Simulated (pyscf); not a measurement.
7 silicon, germanium or tin steps of one kind (substitution at O, radical): barrier in eV, from the separated reactants or the lowest minimum found. Optimised with ωB97X-D3(BJ)/def2-SVP in PySCF. Functionals in def2-TZVP; the last column is ωB97M-D3(BJ)/def2-TZVP. Rows were drawn at random from the steps of this kind and element class whose saddle was verified and whose references are stable.

| step | PBE | B3LYP-D3(BJ) | PBE0-D3(BJ) | ωB97M-D3(BJ) |
|---|---|---|---|---|
| Cl–Si•(Cl)–Cl + H₂O → HO–Si(Cl)(Cl)–Cl + H• | 0.63 | 0.80 | 0.81 | 0.90 |
| HO–Ge(Cl)(Cl)–Cl + H• → Cl–Ge•(Cl)–Cl + H₂O | ? | 0.32 | 0.48 | 0.67 |
| HO–GeH₂–Cl + H• → Cl–GeH₂• + H₂O | ? | 0.42 | 0.56 | 0.72 |
| HO–Si(OH)(OH)–O–CH(F)–F + H• → HO–Si(OH)(OH)–OH + F–CH•–F | 1.22 | 1.44 | 1.60 | 1.75 |
| H₃C–OH + SiH₃• → H₃C–O–SiH₃ + H• | 0.61 | 0.74 | 0.80 | 0.89 |
| F–CH(F)–O–Si(F)(F)–F + H• → HO–Si(F)(F)–F + F–CH•–F | 1.13 | 1.36 | 1.51 | 1.67 |
| HO–Si(OH)(OH)–O–C(F)(F)–F + H• → HO–Si(OH)(OH)–OH + F–C•(F)–F | 1.36 | 1.59 | 1.76 | 1.91 |

Question: Some entries are withheld; supply them.

Answer: 
- HO–Ge(Cl)(Cl)–Cl + H• → Cl–Ge•(Cl)–Cl + H₂O, PBE: 0.17
- HO–GeH₂–Cl + H• → Cl–GeH₂• + H₂O, PBE: 0.29

Differences from the last column (eV): PBE: mean -0.44, median -0.50, mean size 0.44, lower in 7 of 7; B3LYP-D3(BJ): mean -0.26, median -0.31, mean size 0.26, lower in 7 of 7; PBE0-D3(BJ): mean -0.14, median -0.15, mean size 0.14, lower in 7 of 7. PBE is closest for row 1 (0.26 eV apart) and farthest for row 7 (0.55 eV). PBE, r²SCAN and M06-2X carry no added dispersion term. The last column is a level with limits of its own. Each barrier is that of the saddle found. Elements up to Kr have no core potential and no relativistic terms here.
